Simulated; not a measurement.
Input file:

```yaml
crystal:
  periodic: [false, false, false]
  atoms:
    - { symbol: B, position_ang: [0.040577, 0.246049, 0.511053] }
    - { symbol: C, position_ang: [0.038321, 0.67223, 2.01306] }
    - { symbol: H, position_ang: [-0.898846, 0.482413, 2.547422] }
    - { symbol: H, position_ang: [0.883611, 0.298497, 2.600997] }
    - { symbol: H, position_ang: [0.152851, 1.773098, 1.986684] }
    - { symbol: H, position_ang: [1.066968, 0.01524, -0.06229] }
    - { symbol: H, position_ang: [-0.975118, 0.22082, -0.124198] }
    - { symbol: P, position_ang: [-0.315792, -3.623876, 0.564025] }
    - { symbol: H, position_ang: [-0.801764, -3.097111, -0.66577] }
    - { symbol: H, position_ang: [1.037712, -3.295648, 0.268796] }
    - { symbol: H, position_ang: [-0.547017, -2.41041, 1.274921] }
basis:
  gaussian: { orbitals: "6-31G*" }
hamiltonian:
  xc: b3lyp
neb:
  order_check: false
  images: 7
  f_tol: 0.05
  max_iterations: 60
  final_atoms:
    - { symbol: B, position_ang: [0.15326734, -1.13127522, -0.69391652] }
    - { symbol: C, position_ang: [-0.21727115, 0.69138903, 3.03046171] }
    - { symbol: H, position_ang: [-0.88058207, 1.27071334, 3.67823752] }
    - { symbol: H, position_ang: [0.78528398, 0.6659215, 3.46500262] }
    - { symbol: H, position_ang: [-0.17562339, 1.15884918, 2.04288258] }
    - { symbol: H, position_ang: [1.19463287, -0.57373792, -0.52700596] }
    - { symbol: H, position_ang: [-0.81821191, -0.51093227, -1.00176968] }
    - { symbol: P, position_ang: [-0.01739821, -2.93413584, -0.21305719] }
    - { symbol: H, position_ang: [-0.92481352, -3.48007188, -1.15093022] }
    - { symbol: H, position_ang: [1.18027633, -3.54649909, -0.65078857] }
    - { symbol: H, position_ang: [-0.59805727, -0.32891884, 2.9355837] }
  initial_path:
    images:
      - { positions_ang: [[0.040577, 0.246049, 0.511053], [0.038321, 0.67223, 2.01306], [-0.898846, 0.482413, 2.547422], [0.883611, 0.298497, 2.600997], [0.152851, 1.773098, 1.986684], [1.066968, 0.01524, -0.06229], [-0.975118, 0.22082, -0.124198], [-0.315792, -3.623876, 0.564025], [-0.801764, -3.097111, -0.66577], [1.037712, -3.295648, 0.268796], [-0.547017, -2.41041, 1.274921]] }
      - { positions_ang: [[0.02738727, 0.18525928, 0.38379827], [0.02924642, 0.50355523, 1.99778874], [-0.92235957, 0.28207309, 2.49278251], [0.85689069, 0.04643312, 2.52947247], [0.17222202, 1.5843843, 2.07092009], [1.0537101, 0.01417641, -0.19682665], [-0.99308067, 0.16513127, -0.2395133], [-0.30612063, -3.23761966, 0.59680967], [-0.81308123, -3.03698766, -0.58616597], [1.02432831, -3.1274079, 0.46539506], [-0.44763972, -2.09769549, 1.40023911]] }
      - { positions_ang: [[0.01419754, 0.12446956, 0.25654354], [0.02017183, 0.33488047, 1.98251749], [-0.94587313, 0.08173319, 2.43814302], [0.83017039, -0.20563076, 2.45794793], [0.19159305, 1.39567061, 2.15515617], [1.0404522, 0.01311281, -0.33136329], [-1.01104333, 0.10944254, -0.35482859], [-0.29644926, -2.85136332, 0.62959433], [-0.82439847, -2.97686432, -0.50656195], [1.01094463, -2.9591678, 0.66199413], [-0.34826245, -1.78498098, 1.52555723]] }
      - { positions_ang: [[0.00100782, 0.06367984, 0.12928881], [0.01109725, 0.1662057, 1.96724623], [-0.9693867, -0.11860672, 2.38350353], [0.80345008, -0.45769463, 2.3864234], [0.21096407, 1.20695691, 2.23939226], [1.02719431, 0.01204922, -0.46589994], [-1.029006, 0.05375381, -0.47014389], [-0.2867779, -2.46510698, 0.662379], [-0.8357157, -2.91674099, -0.42695792], [0.99756094, -2.79092769, 0.85859319], [-0.24888517, -1.47226647, 1.65087534]] }
      - { positions_ang: [[-0.01218191, 0.00289012, 0.00203408], [0.00202267, -0.00246906, 1.95197498], [-0.99290027, -0.31894662, 2.32886404], [0.77672978, -0.70975851, 2.31489886], [0.23033509, 1.01824321, 2.32362834], [1.01393641, 0.01098563, -0.60043659], [-1.04696867, -0.00193492, -0.58545919], [-0.27710653, -2.07885063, 0.69516366], [-0.84703293, -2.85661765, -0.3473539], [0.98417726, -2.62268759, 1.05519225], [-0.1495079, -1.15955197, 1.77619345]] }
      - { positions_ang: [[0.0291804, -0.28065122, -0.17195357], [-0.05280079, 0.17099546, 2.22159666], [-0.96482072, 0.07846837, 2.66620741], [0.77886833, -0.36583851, 2.6024248], [0.12884547, 1.0533947, 2.2534419], [1.05911052, -0.13519526, -0.58207893], [-0.98977948, -0.12918426, -0.68953681], [-0.21217945, -2.29267194, 0.46810845], [-0.86647808, -3.0124812, -0.54824798], [1.03320203, -2.85364047, 0.62869705], [-0.26164524, -0.95189368, 2.06604101]] }
      - { positions_ang: [[0.07054272, -0.56419255, -0.34594122], [-0.10762424, 0.34445999, 2.49121835], [-0.93674117, 0.47588336, 3.00355078], [0.78100688, -0.02191851, 2.88995074], [0.02735585, 1.0885462, 2.18325546], [1.10428464, -0.28137615, -0.56372127], [-0.93259029, -0.2564336, -0.79361444], [-0.14725237, -2.50649324, 0.24105323], [-0.88592323, -3.16834476, -0.74914206], [1.0822268, -3.08459334, 0.20220184], [-0.37378258, -0.7442354, 2.35588857]] }
      - { positions_ang: [[0.11190503, -0.84773388, -0.51992887], [-0.1624477, 0.51792451, 2.76084003], [-0.90866162, 0.87329835, 3.34089415], [0.78314543, 0.3220015, 3.17747668], [-0.07413377, 1.12369769, 2.11306902], [1.14945875, -0.42755703, -0.54536361], [-0.8754011, -0.38368293, -0.89769206], [-0.08232529, -2.72031454, 0.01399802], [-0.90536838, -3.32420832, -0.95003614], [1.13125157, -3.31554622, -0.22429336], [-0.48591993, -0.53657712, 2.64573614]] }
      - { positions_ang: [[0.15326734, -1.13127522, -0.69391652], [-0.21727115, 0.69138903, 3.03046171], [-0.88058207, 1.27071334, 3.67823752], [0.78528398, 0.6659215, 3.46500262], [-0.17562339, 1.15884918, 2.04288258], [1.19463287, -0.57373792, -0.52700596], [-0.81821191, -0.51093227, -1.00176968], [-0.01739821, -2.93413584, -0.21305719], [-0.92481352, -3.48007188, -1.15093022], [1.18027633, -3.54649909, -0.65078857], [-0.59805727, -0.32891884, 2.9355837]] }
```

Launched with:

```bash
$ dft run input.yaml --threads 1 --pin off --max-ram 2048MiB --backend cpu --events-out ev --progress --plain --runs-dir out
```

Hardware: 1 thread of Intel(R) Xeon(R) 6975P-C (Granite Rapids), on a shared host.

Q: Roughly how long does this run take, and how much memory?

A: 4.5 min, with a peak of 0.14 GiB, for 26 band iterations.
